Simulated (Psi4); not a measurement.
**A workflow on AlClH4Si (SMILES [SiH3][AlH][Cl])**

Wanted: a geometry optimisation (M06-2X/STO-3G), then vibrational wavenumbers of AlClH4Si. 

The calculation is run with Psi4 1.11.

**1. The structure to begin with**

AlClH4Si: 7 atoms, total charge 0, spin state singlet. SMILES: `[SiH3][AlH][Cl]`. The shape was changed from the relaxed one by the stated rule. The run starts from this shape.

Bond lengths: Si1–Al2 2.412 Å, Al2–Cl3 2.074 Å, Si1–H4 1.474 Å, Si1–H5 1.386 Å, Si1–H6 1.499 Å, Al2–H7 1.544 Å. Angles: Si1–Al2–Cl3 116.6°, Si1–Al2–H7 129.0°, Cl3–Al2–H7 114.4°, Al2–Si1–H4 111.2°, Al2–Si1–H5 107.6°, Al2–Si1–H6 112.0°, H4–Si1–H5 108.8°, H4–Si1–H6 110.3°, H5–Si1–H6 106.8°.

**2. A geometry optimisation at M06-2X/STO-3G (density fitting) (run 1)**

run.py

```python
import psi4

psi4.set_memory('1600 MB')
psi4.set_num_threads(1)
psi4.set_output_file('alclh4si.out', False)

molecule = psi4.geometry("""
0 1
Si    -0.867369     0.570879    -0.305569
Al     1.082674    -0.591225     0.510692
Cl     1.783967    -2.157771    -0.654310
H     -2.009879    -0.347258    -0.461048
H     -0.550464     1.102225    -1.545880
H     -1.243463     1.723468     0.575988
H      1.880333    -0.356933     1.811473
symmetry c1
""")

psi4.set_options(dict(geom_maxiter=60))

E = psi4.optimize("m06-2x/STO-3G", molecule=molecule)
print('E =', round(E, 9))
print(molecule.to_string(dtype='xyz', units='Angstrom'))
for k, v in sorted(psi4.core.scalar_variables().items()):
    print(f'{k:45s} {v:18.10f}')
```

The run is started by

```console
$ python run.py
```

alclh4si.out:

```text
Psi4 1.11 release

gradient() will perform analytic gradient computation.

   => Loading Basis Set <=

    Name: STO-3G
    Role: ORBITAL
    Keyword: BASIS

         ---------------------------------------------------------
                                   SCF
                              RKS Reference
                        1 Threads,   1525 MiB Core
         ---------------------------------------------------------

  ==> Geometry <==

    Molecular point group: c1
    Full point group: C1

    Geometry (in Angstrom), charge = 0, multiplicity = 1:

[... 145 lines left out ...]
                           Total Energy        Delta E     RMS |[F,P]|
[... 51 lines left out ...]
    Total Energy =                       -983.3471028553242377
[... 308 lines left out ...]
  Energy and wave function converged.
[... 243 lines left out ...]
   @DF-RKS iter   0:  -983.35091260017009   -9.83351e+02   1.32021e-03
[... 47 lines left out ...]
 Dipole Z            :         -0.1196566            0.7836947            0.6640381
[... 229 lines left out ...]
    One-Electron Energy =               -1707.4733124805902662
[... 229 lines left out ...]
   @DF-RKS iter   4:  -983.35708684053498   -3.79009e-08   9.46379e-07 DIIS
[... 147 lines left out ...]
	   Step    Total Energy     Delta E     Max Force     RMS Force      Max Disp      RMS Disp
[... 129 lines left out ...]
    VV10 Nonlocal Energy =                  0.0000000000000000
[... 235 lines left out ...]
    Final Occupation by Irrep:
[... 237 lines left out ...]
   @DF-RKS iter   1:  -983.35730870296777   -1.24917e-05   5.93374e-06 DIIS
[... 160 lines left out ...]
	Measures of convergence in internal coordinates in au.
[... 3 lines left out ...]
	----------------------------------------------------------------------------------------------
	   Step    Total Energy     Delta E     Max Force     RMS Force      Max Disp      RMS Disp
	----------------------------------------------------------------------------------------------
	  Convergence Criteria     1.00e-06 *    3.00e-04 *             o    1.20e-03 *             o
	----------------------------------------------------------------------------------------------
	     8    -983.35730877    7.77e-07 *    1.28e-04 *    5.23e-05 o    1.81e-03      6.91e-04 o  ~
	----------------------------------------------------------------------------------------------

Next Geometry in Ang
	Fragment 1 (Ang)

	   Si  -1.4947084731   1.3279974600  -0.1122836074
	   Al   0.3363009533   0.2103449521   0.6738772383
	   Cl   1.0722636371  -1.3771783352  -0.4602750607
	    H  -2.6309588920   0.4611582158  -0.2498823366
	    H  -1.2520926182   1.9139001190  -1.4004384653
	    H  -1.8862295005   2.3947605209   0.7654261860
	    H   1.0979974126   0.4696045021   1.9243117677

    Final optimized geometry and variables:
    Molecular point group: c1
    Full point group: C1

    Geometry (in Angstrom), charge = 0, multiplicity = 1:

    SI          -1.494443173506     1.328200908490    -0.112077038457
    AL           0.336349453027     0.210766935750     0.675101018697
    CL           1.070703754521    -1.376213723802    -0.461173483698
    H           -2.630333683204     0.460805827440    -0.249854773991
    H           -1.251534421476     1.913187797786    -1.400458797090
    H           -1.887717926793     2.395123408106     0.764377993091
    H            1.099548516640     0.468716280895     1.924820803437

[set-up sections that repeat, and orbital energies of the middle runs, are left out above]
```

Standard output:

```text
Optimizer: Optimization complete!
E = -983.357308766
7
0 1 AlClH4Si
Si                   -1.494443173506     1.328200908490    -0.112077038457
Al                    0.336349453027     0.210766935750     0.675101018697
Cl                    1.070703754521    -1.376213723802    -0.461173483698
H                    -2.630333683204     0.460805827440    -0.249854773991
H                    -1.251534421476     1.913187797786    -1.400458797090
H                    -1.887717926793     2.395123408106     0.764377993091
H                     1.099548516640     0.468716280895     1.924820803437

CURRENT ENERGY                                   -983.3573087656
CURRENT REFERENCE ENERGY                         -983.3573087656
DD SOLVATION ENERGY                                 0.0000000000
DFT FUNCTIONAL TOTAL ENERGY                      -983.3573087656
DFT TOTAL ENERGY                                 -983.3573087656
DFT VV10 ENERGY                                     0.0000000000
DFT XC ENERGY                                     -32.9201440742
GRID ELECTRONS ALPHA                               23.9999973880
GRID ELECTRONS BETA                                23.9999973880
GRID ELECTRONS TOTAL                               47.9999947760
NUCLEAR REPULSION ENERGY                          170.9982053984
ONE-ELECTRON ENERGY                             -1707.3372746743
OPTIMIZATION ITERATIONS                             8.0000000000
PCM POLARIZATION ENERGY                             0.0000000000
PE ENERGY                                           0.0000000000
SCF ITERATION ENERGY                             -983.3573087656
SCF ITERATIONS                                      5.0000000000
SCF TOTAL ENERGY                                 -983.3573087656
TWO-ELECTRON ENERGY                               585.9019045845
XC GRID RADIAL POINTS                              75.0000000000
XC GRID SPHERICAL POINTS                          302.0000000000
XC GRID TOTAL POINTS                           147290.0000000000
```

It took 18 s on 1 thread of Intel Xeon 6975P-C (Granite Rapids), shared host; peak memory 0.49 GiB.

Steps, from the record of the run:

```tsv
step	energy from the first frame kept (eV)	largest force (eV/Å)
0	0.0000	2.7855
1	-0.2660	0.6887
2	-0.2768	0.1220
3	-0.2769	0.1042
4	-0.2717	0.3283
5	-0.2773	0.0724
6	-0.2777	0.0275
7	-0.2777	0.0189
```

After the run. Bond lengths: Si1–Al2 2.285 Å, Al2–Cl3 2.085 Å, Si1–H4 1.436 Å, Si1–H5 1.436 Å, Si1–H6 1.436 Å, Al2–H7 1.487 Å. Angles: Si1–Al2–Cl3 117.8°, Si1–Al2–H7 128.0°, Cl3–Al2–H7 114.2°, Al2–Si1–H4 111.8°, Al2–Si1–H5 111.9°, Al2–Si1–H6 111.9°, H4–Si1–H5 107.1°, H4–Si1–H6 106.9°, H5–Si1–H6 106.9°.

**3. The harmonic vibrations at M06-2X/STO-3G (density fitting) (run 2)**

input.inp

```
memory 1.6 GB

molecule {
  Si
  Al 1 R2
  Cl 2 R3 1 A3
  H 1 R4 2 A4 3 D4
  H 1 R5 4 A5 2 D5
  H 1 R6 5 A6 4 D6
  H 2 R7 3 A7 1 D7

  R2 = 2.284756
  R3 = 2.085402
  A3 = 117.8161
  R4 = 1.435828
  A4 = 111.8094
  D4 = 60.30414
  R5 = 1.435668
  A5 = 107.09114
  D5 = 122.90434
  R6 = 1.435674
  A6 = 106.94131
  D6 = -114.31254
  R7 = 1.486879
  A7 = 114.15667
  D7 = -179.97285
}

set t 400.0
set rotational_symmetry_number 1

e = freq('m06-2x/STO-3G')
```

The run is started by

```console
$ psi4 -n 1 input.inp input.out
```

input.out (excerpt; [...] marks lines left out):

```text
[...]
   @DF-RKS iter   6:  -983.35730853866448   -5.05537e-08   1.36390e-06 DIIS
[...]
   @DF-RKS iter   8:  -983.35730868840562   -7.77618e-11   1.77202e-08 DIIS
[...]
  Total H, Enthalpy at  400.00 [K]                                                     -983.30816960 [Eh]
[...]
  Total G, Gibbs energy at  400.00 [K]                                                 -983.35724735 [Eh]
[...]
```

On the terminal:

```text
Warning: thermodynamics relations excluded imaginary frequencies: ['52.3917i']
Warning: used thermodynamics relations inappropriate for low-frequency modes: ['146.9249' '430.7084' '497.4536' '580.7978' '605.2537']
```

Wall time 94 s (1 thread of Intel Xeon 6975P-C (Granite Rapids), shared host); peak memory 0.48 GiB.

**4. Summary of results**

| quantity | value |
| --- | --- |
| run 1, M06-2X/STO-3G: total energy at the end | -983.35731 Eh |
| run 1, M06-2X/STO-3G: dipole moment | 2.75 D |
| run 1, M06-2X/STO-3G: HOMO energy | -6.73 eV |
| run 1, M06-2X/STO-3G: LUMO energy | 3.84 eV |
| run 1, M06-2X/STO-3G: HOMO–LUMO gap | 10.57 eV |
| run 2, M06-2X/STO-3G: lowest harmonic wavenumber | 52i cm⁻¹ (imaginary) |
| run 2, M06-2X/STO-3G: highest harmonic wavenumber | 2741 cm⁻¹ |

What this shows: The optimisation (run 1, M06-2X/STO-3G) took 8 steps and changed the energy by -0.278 eV. 1 mode is imaginary (lowest 52i cm⁻¹): a first-order saddle point.
